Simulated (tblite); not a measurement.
Write Cartesian coordinates for `Cc1cpco1` as optimised with GFN2-xTB.

```
atom  x, y, z in Å
C1    -1.6561   -0.1129    0.0464
C2    -0.1741    0.0377    0.0096
C3     0.5715    1.1674    0.1361
P4     2.2985    0.8142    0.0208
C5     1.8577   -0.8211   -0.1875
O6     0.5437   -1.0798   -0.1718
H7    -2.1239    0.8546    0.1974
H8    -2.0135   -0.5427   -0.8885
H9    -1.9457   -0.7819    0.8557
H10    0.1560    2.1460    0.2867
H11    2.4913   -1.6788   -0.3308
```

Any rigid rotation of these coordinates is as good. Atoms count from 1 in this order. P4 (phosphorus bonded to 2 C) is bent (angle 87.0°). The C–C distances run from 1.359 Å (C2–C3, aromatic) to 1.490 Å (C1–C2, drawn single), a spread of 0.131 Å. The 6 heavy atoms lie in one plane (0.000 Å rms). The 2 C–P bonds span 1.706 Å (P4–C5, aromatic) to 1.766 Å (C3–P4, aromatic), a spread of 0.060 Å.

Bonds between heavy atoms (Å): C1–C2 1.490, C2–C3 1.359, C3–P4 1.766, P4–C5 1.706, C5–O6 1.339, C2–O6 1.340.

Computed geometry: GFN2-xTB, gas phase.

Point group: Cs (every atom within 0.08 Å of its image). Its GFN2-xTB frequencies are all real (lowest 51 cm⁻¹). 2 starts were optimised and ended at 0.00 and 0.03 kcal/mol (GFN2-xTB); the lowest of these is shown.

On an Arm Neoverse N1 with one thread, shared host, this took 0.16 s. These figures are those of the optimisation.
